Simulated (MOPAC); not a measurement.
# PM6-D3H4X (COSMO dmf) run of C2H2FN (SMILES FC1=CN1)

We compute a geometry optimisation of C2H2FN. 

The results are computed with MOPAC 23.2.5.

8 further runs of the same task are left out: 2 that didn't finish, 6 set aside as unsound or not needed.

## Step 1: The molecule

The species is C2H2FN (6 atoms), meant as a singlet with charge 0. SMILES: `FC1=CN1`. The shape is that of a GFN2-xTB optimisation. The run starts from this shape.

Bond lengths: F1–C2 1.303 Å, C2–C3 1.281 Å, C2–N4 1.437 Å, C3–N4 1.543 Å, C3–H5 1.055 Å, N4–H6 1.030 Å. Angles: F1–C2–C3 152.4°, F1–C2–N4 138.6°, C3–C2–N4 68.9°, C2–C3–N4 60.4°, C2–N4–C3 50.8°, C2–C3–H5 160.7°, N4–C3–H5 138.9°, C2–N4–H6 112.6°, C3–N4–H6 112.4°.

## Step 2: A structure relaxation at PM6-D3H4X (COSMO dmf)

mol.xyz reads:

```xyz
6

F     -0.156210    -1.663370     1.056540
C     -0.103230    -0.635960     0.257410
C      0.430360     0.037080    -0.692890
N     -0.771960     0.623240     0.075640
H      1.088840     0.313540    -1.469500
H     -0.487800     1.325460     0.772800
```

job.py reads:

```python
from ase.calculators.mopac import MOPAC
from ase.optimize import BFGS
from ase.io import read

atoms = read("mol.xyz")
mopac = MOPAC(label="job", method="PM6-D3H4X", task="1SCF GRADIENTS EPS=37.2 AUX(PRECISION=6) THREADS=1", charge=0)
atoms.calc = mopac
opt = BFGS(atoms, trajectory="opt.traj")
done = opt.run(fmax=0.05, steps=80)
print("converged:", done)
epot = atoms.get_potential_energy()
print("energy / eV: %.6f" % epot)
print("forces (eV/A):")
for sym, f in zip(atoms.get_chemical_symbols(), atoms.get_forces()):
    print(f"{sym:2s} {f[0]:10.5f} {f[1]:10.5f} {f[2]:10.5f}")
print("dipole (e A):", atoms.get_dipole_moment().round(4))
homo, lumo = mopac.get_homo_lumo_levels()
print(f"HOMO {homo:.3f} eV, LUMO {lumo:.3f} eV, gap {lumo - homo:.3f} eV")
print("final positions (A):")
for atom in atoms:
    print(f"{atom.symbol:2s} {atom.x:11.6f} {atom.y:11.6f} {atom.z:11.6f}")
```

Launch:

```sh
$ export ASE_MOPAC_COMMAND="mopac PREFIX.mop > /dev/null 2>&1"
$ python job.py
```

What it wrote:

```text
Step          Energy          fmax
BFGS:    0         2.138132       10.529199
BFGS:    1         4.341278       19.515091
BFGS:    2         2.254870        7.529268
BFGS:    3         2.596964       11.704955
BFGS:    4         1.880229        2.636683
BFGS:    5         1.835648        0.265052
BFGS:    6         1.834607        0.722153
BFGS:    7         1.832468        0.155474
BFGS:    8         1.830994        0.102509
BFGS:    9         1.829895        0.091497
BFGS:   10         1.829301        0.093715
BFGS:   11         1.828888        0.068090
BFGS:   12         1.829057        0.040948
converged: True
energy / eV: 1.829057
forces (eV/A):
F    -0.00156    0.01352   -0.03080
C     0.01994    0.01240    0.03355
C     0.00435   -0.01856   -0.01561
N    -0.01171    0.01566   -0.00509
H    -0.01625   -0.00393    0.02125
H     0.00523   -0.01909   -0.00330
dipole (e A): [0.5432 0.0598 0.1116]
HOMO -9.675 eV, LUMO -0.035 eV, gap 9.640 eV
final positions (A):
F    -0.176558   -1.691078    1.067907
C    -0.082951   -0.680194    0.270983
C     0.438554    0.065739   -0.688687
N    -0.750961    0.629382    0.072126
H     1.075467    0.319868   -1.487886
H    -0.503551    1.356273    0.765557
```

The calculator wrote job.mop:

```
PM6-D3H4X 1SCF GRADIENTS EPS=37.2 AUX(PRECISION=6) THREADS=1 DISP RELSCF=0.0001 
Title: ASE calculation

 F  -0.17655763698267063 1 -1.691078100147657 1 1.0679065641524228 1
 C  -0.08295112681821074 1 -0.680194454369771 1 0.2709830001678317 1
 C  0.43855420772986237 1 0.06573941876769834 1 -0.6886869865651507 1
 N  -0.7509612602473845 1 0.6293821438521188 1 0.07212597361278257 1
 H  1.0754665708269278 1 0.31986810027114465 1 -1.4878855545492786 1
 H  -0.5035507558162501 1 1.3562728868804779 1 0.7655570111982384 1
```

Wall time 0.88 s (1 thread of Arm Neoverse V2, shared host).

Step by step:

```tsv
step	energy from the first frame kept (eV)	largest force (eV/Å)
0	0.0000	10.5292
1	2.2031	19.5151
2	0.1167	7.5293
3	0.4588	11.7050
4	-0.2579	2.6367
5	-0.3025	0.2651
6	-0.3035	0.7222
7	-0.3057	0.1555
8	-0.3071	0.1025
9	-0.3082	0.0915
10	-0.3088	0.0937
11	-0.3092	0.0681
12	-0.3091	0.0409
```

After the run. Bond lengths: F1–C2 1.291 Å, C2–C3 1.323 Å, C2–N4 1.483 Å, C3–N4 1.520 Å, C3–H5 1.053 Å, N4–H6 1.035 Å. Angles: F1–C2–C3 156.7°, F1–C2–N4 137.9°, C3–C2–N4 65.3°, C2–C3–N4 62.5°, C2–N4–C3 52.2°, C2–C3–H5 157.7°, N4–C3–H5 139.8°, C2–N4–H6 115.0°, C3–N4–H6 114.1°.

## Step 3: Results

At PM6-D3H4X (COSMO dmf):

| quantity | value |
| --- | --- |
| total energy at the end | -33.78118 Eh |
| dipole moment | 2.68 D |
| HOMO energy | -9.68 eV |
| LUMO energy | -0.04 eV |
| HOMO–LUMO gap | 9.64 eV |
| dispersion energy | -0.64 kJ/mol |
| heat of formation | 42.2 kcal/mol |

At the final geometry: Bond lengths: F1–C2 1.291 Å, C2–C3 1.323 Å, C2–N4 1.483 Å, C3–N4 1.520 Å, C3–H5 1.053 Å, N4–H6 1.035 Å. Angles: F1–C2–C3 156.7°, F1–C2–N4 137.9°, C3–C2–N4 65.3°, C2–C3–N4 62.5°, C2–N4–C3 52.2°, C2–C3–H5 157.7°, N4–C3–H5 139.8°, C2–N4–H6 115.0°, C3–N4–H6 114.1°. The optimisation took 12 steps and changed the energy by -0.309 eV.
